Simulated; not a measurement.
Input:

Input:
```yaml
crystal:
  periodic: [false, false, false]
  atoms:
    - {symbol: Si, position_ang: [0.13481390, -0.00182868, 0.00000152]}
    - {symbol: H, position_ang: [-0.95884006, -1.10354087, 0.01036727]}
    - {symbol: H, position_ang: [-0.92855461, 1.12914243, -0.01038861]}
basis:
  gaussian:
    orbitals: STO-3G
total_charge: -1
magnetization: {spin_polarized: true, initial_magnetization: 1}
correlation: {method: fci, electrons: outside_noble_gas}
```

Problem. Predict the final energy.

Solution. -286.49801 Eh (FCI/STO-3G). The basis has 11 functions.
